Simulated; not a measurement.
We consider cuprite Ag2O, described by r²SCAN (plane waves, PAW).

Run with plane-wave cutoff 560 eV, 8×8×8 k mesh, Fermi–Dirac smearing 0.01 eV, no spin polarisation, scalar-relativistic PAW data made under PBE.

Pressure at four volumes; x = ln(V/17.939 Å³). One pressure is withheld.

```json
[
 {"V (Å³/atom)": "16.863", "x": "-0.0619", "P (GPa)": "5.98"},
 {"V (Å³/atom)": "17.939", "x": "0.0000", "P (GPa)": "-0.01"},
 {"V (Å³/atom)": "18.657", "x": "0.0392", "P (GPa)": "-2.94"},
 {"V (Å³/atom)": "19.016", "x": "0.0583", "P (GPa)": "?"}
]
```

Q: Pass a parabola P(x) through the three rows shown, estimate the bulk modulus and its pressure derivative near zero pressure, and predict the withheld pressure.

A: Slopes between the rows: (-0.01 − (5.98))/(0.0000 − (-0.0619)) = -96.77 and (-2.94 − (-0.01))/(0.0392 − (0.0000)) = -74.74 GPa. Their difference over the span 0.1011 is c = 22.03/0.1011 = 217.9 GPa, so P(x) = 5.98 + (-96.77)(x − (-0.0619)) + 217.9 (x − (-0.0619))(x − (0.0000)). At the middle row B = −dP/dx = −[-96.77 + 217.9 × 0.0619] = 83.3 GPa, and B′ = dB/dP = 2c/B = 5.2. At x = 0.0583 the parabola gives -4.12 GPa; the run gives -4.16 GPa. The Birch–Murnaghan fit to the energies at all volumes has B0 = 82.7 GPa and B′ = 5.1.
